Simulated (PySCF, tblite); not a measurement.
Isomers of C5H6F (doublet state), one GFN2-xTB conformer each. Single-point energies are computed at B3LYP/pcH-1 (PySCF, gas phase, no added dispersion term), electronic only. GFN2-xTB treats the open shell by occupation alone, and not every SCF solution was tested for stability.

Task: Rank them by B3LYP/pcH-1 energy, lowest first (kcal/mol).
A. `[CH2:1][C@:2]1([F:3])[CH:4]=[CH:5][CH2:6]1` (doublet state) with H–C1–C2–F3 8° and -177°
B. `[CH2:1][C:2]1=[C:3]([F:4])[CH2:5][CH2:6]1` (doublet state) with H–C1–C2–C3 180° and 0°
C. `[CH:1]#[C:2][CH2:3][C:4]([CH3:5])[F:6]` (doublet state) with C2–C3–C4–C5 -64°

Result: B (0.0), C (19.8), A (20.1).

Neighbours under 5.0 kcal/mol apart (C#CC[C](C)F and [CH2][C@]1(F)C=CC1) can change places with a better method, another conformer or zero-point energy. GFN2-xTB itself gives, in the same order: 0.0, 27.6, 25.8. Both levels put the same isomer lowest; measured from each level's own lowest isomer, the values differ by up to 7.8 kcal/mol (C#CC[C](C)F: 27.6 against 19.8).

Task: What happens when harmonic zero-point energies from GFN2-xTB frequencies are added?

Result: 
```
            SMILES  ZPE (kcal/mol)  electronic (kcal/mol)  with ZPE (kcal/mol)
   [CH2]C1=C(F)CC1            57.7                    0.0                  0.0
       C#CC[C](C)F            55.9                   19.8                 18.0
[CH2][C@]1(F)C=CC1            56.1                   20.1                 18.5
```

The zero-point energies span 1.8 kcal/mol. The order is unchanged.

Wall times with 12 atoms in the input: PySCF (3 runs), 28 to 48 s each. They ran on one thread of Arm Neoverse N1 or Arm Neoverse V1. Each time covers all that its run computed. The hosts were shared, so the times are rough.
